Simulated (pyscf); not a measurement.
`[OH][Ti]([OH])([OH])[OH]` + `[FH]` → `[OH2]` + `[OH][Ti]([OH])([OH])[F]`, a four-centre exchange (singlet surface; O–Ti, F–H broken, H–O, F–Ti formed). PySCF, gas phase, ωB97X-D3(BJ)/def2-SVP geometries. Energies in kcal/mol from the separated reactants.

Small-basis levels: PySCF, no dispersion term, spherical d functions. 

**Question.** In single points HF/6-31G*+LANL2DZ puts the saddle at -0.5 kcal/mol and the reaction energy at -18.5 kcal/mol. Should these be trusted to within a few kcal/mol? Compare with ωB97M-D3(BJ)/def2-TZVP.

**Answer.** ωB97M-D3(BJ)/def2-TZVP gives ΔE‡ = -5.4 kcal/mol and ΔE = -13.2 kcal/mol. HF/6-31G*+LANL2DZ lies 5.0 kcal/mol over it in the barrier and 5.3 kcal/mol under it in the reaction energy, so on this step it does not hold to within 3.0 kcal/mol. ωB97M-D3(BJ)/def2-TZVP has limits of its own. On the reactant side the descent ends in a bound adduct, 10.8 kcal/mol under the separated species and 4.7 kcal/mol under the saddle at ωB97X-D3(BJ)/def2-TZVP. On the product side the descent ends in an adduct with a O–Ti contact, 12.1 kcal/mol under the separated species and 19.0 kcal/mol under the saddle at ωB97X-D3(BJ)/def2-TZVP. At ωB97M-D3(BJ) the saddle lies under the separated reactants, which points to a path from their complex (located at ωB97X-D3(BJ) alone). What is counted as broken (O–Ti) persists as a longer contact in the product adduct; parting that adduct is a step of its own. One saddle was located; it need not be the lowest between these sides.
